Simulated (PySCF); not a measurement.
## O2 (SMILES O=O, multiplicity 3): values from several kinds of calculation

**Molecular properties.** Dipole moment: 0.00 D (B3LYP/def2-TZVPD, PySCF) [1]. Dipole moment: 0.00 D (CAM-B3LYP/def2-TZVPD, PySCF) [1]. Dipole moment: 0.00 D (M06-2X/def2-TZVPD, PySCF) [1]. Dipole moment: 0.00 D (r2SCAN/def2-TZVPD, PySCF) [1]. Mean static polarisability: 10.6 bohr³ (B3LYP/def2-TZVPD, PySCF) [1]. Mean static polarisability: 10.6 bohr³ (CAM-B3LYP/def2-TZVPD, PySCF) [1]. Mean static polarisability: 10.4 bohr³ (M06-2X/def2-TZVPD, PySCF) [1]. Mean static polarisability: 10.8 bohr³ (PBE/def2-TZVPD, PySCF) [1]. Mean static polarisability: 10.5 bohr³ (r2SCAN/def2-TZVPD, PySCF) [1].

[1] gas phase, geometry PBE0-D3(BJ)/def2-TZVPD.

Levels differ between rows, so values are not all on one footing.
